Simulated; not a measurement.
in.yaml

```yaml
crystal:
  periodic: [false, false, false]
  atoms:
    - {symbol: Be, position_ang: [0.000000, -0.066596, 1.923731]}
    - {symbol: Mg, position_ang: [0.000000, -0.039349, -0.647346]}
    - {symbol: H, position_ang: [0.000000, 1.046490, 1.041291]}
    - {symbol: H, position_ang: [0.000000, 0.497800, -2.631938]}
basis:
  gaussian: {orbitals: STO-3G, point_charges: [{charge: -1.00, position_ang: [2.612, 0.195, 0.601]}]}
magnetization: {spin_polarized: true, initial_magnetization: 2}
hamiltonian: {xc: hf}
output: {orbitals: {seedname: orbitals}}
```

```sh
$ dft run in.yaml --threads 1 --pin off --events-out ev --progress --plain --max-ram 2393MiB
```

Log:

```
165 factors; integrals over basis functions are off by at most 1.7e-3 eV
mean field evaluation 1: about -5780.1299 eV, gradient 1.1e1 eV
mean field evaluation 2: about -5780.3466 eV, gradient 1.1e1 eV
mean field evaluation 4: about -5783.7620 eV, gradient 3.1e0 eV
mean field evaluation 8: about -5784.1710 eV, gradient 6.4e-1 eV
mean field evaluation 16: about -5784.1874 eV, gradient 2.8e-5 eV
mean field evaluation 32: about -5775.8227 eV, gradient 1.3e1 eV
mean field evaluation 64: about -5779.1204 eV, gradient 4.4e0 eV
mean field -5784.18743758 eV, -212.5649676679 hartree, gradient 2.8e-5 eV, S^2 2.026267; 1 other end points of the search recorded, 0 dependent functions left out
reference -5784.18743758 eV, -212.5649676679 hartree; 10, 8 occupied and 6, 8 virtual orbitals, 165 factors
Total energy: -5784.18743758 eV, -212.5649676679 hartree
```

Ran on 1 thread of Arm Neoverse V2, shared host: 0.09 s wall, 0.06 GiB peak host memory.
